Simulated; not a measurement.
Input file for the program: R-CCSD(T)/aug-cc-pVDZ on CH4 (SMILES C) with ghost functions.

Input:
```yaml
crystal:
  periodic: [false, false, false]
  atoms:
    - {symbol: C, position_ang: [-0.01156327, -0.11300561, 2.89011550]}
    - {symbol: H, position_ang: [0.99656198, 0.20099050, 2.62119214]}
    - {symbol: H, position_ang: [-0.67512044, 0.75185024, 2.89035600]}
    - {symbol: H, position_ang: [-0.37225496, -0.85410555, 2.17801605]}
    - {symbol: H, position_ang: [0.00284445, -0.54893085, 3.88768074]}
basis:
  gaussian:
    orbitals: aug-cc-pVDZ
    ghost_atoms:
      - {symbol: O, position_ang: [-0.11786299, 0.47640882, -0.54995789]}
      - {symbol: H, position_ang: [0.71182321, 0.02537940, -0.36267374]}
      - {symbol: H, position_ang: [-0.44368479, 0.75882887, 0.31090722]}
magnetization: {spin_polarized: false}
correlation: {method: ccsd_t, electrons: outside_noble_gas}
scf: {lower_state_search: off}
```

The log:

```
WARN dft: RAYON_NUM_THREADS=1 ignored (pool sized by the plan → 1); use --threads N
Functional definition: HF
these checks for a lower state are left out or cut short: stability, starts, cluster_reference, orbital_swaps, neighbouring_geometries, increment
integrals: 0.11 GiB planned
869 factors; integrals over basis functions are off by at most 1.1e-3 eV
mean field: 0.14 GiB planned
mean field evaluation 1: about -1092.4846 eV, gradient 2.4e1 eV
mean field evaluation 2: about -1092.4846 eV, gradient 2.4e1 eV
mean field evaluation 4: about -1093.8813 eV, gradient 1.5e0 eV
mean field evaluation 8: about -1093.8929 eV, gradient 1.9e-4 eV
mean field -1093.89293958 eV, -40.1998240625 hartree, gradient 9.5e-7 eV, S^2 0.000000; 0 other end points of the search recorded, 0 dependent functions left out
1 core orbitals not correlated
reference -1093.89293958 eV, -40.1998240625 hartree; 4, 4 occupied and 95, 95 virtual orbitals, 869 factors
second order -4.57607627 eV of doubles, -0.00000000 eV of singles
coupled cluster: 0.38 GiB planned
cycle   1  -5.04989918 eV  change   -4.7e-1 eV  update   4.2e-2
cycle   2  -5.19956925 eV  change   -1.5e-1 eV  update   1.3e-2
cycle   3  -5.21051421 eV  change   -1.1e-2 eV  update   3.0e-3
cycle   4  -5.21077830 eV  change   -2.6e-4 eV  update   8.0e-4
cycle   5  -5.21076477 eV  change    1.4e-5 eV  update   2.0e-4
cycle   6  -5.21079878 eV  change   -3.4e-5 eV  update   5.9e-5
cycle   7  -5.21081547 eV  change   -1.7e-5 eV  update   1.4e-5
cycle   8  -5.21082021 eV  change   -4.7e-6 eV  update   3.9e-6
perturbative correction -0.12287923 eV, -0.0045157284 hartree
Total energy: -1099.22663902 eV, -40.3958339015 hartree
Checks for a lower state left out: stability, starts, cluster_reference, orbital_swaps, neighbouring_geometries, increment
```

The calculation finished and met its thresholds.

Cost: about 2.5 core-seconds (a rough figure).
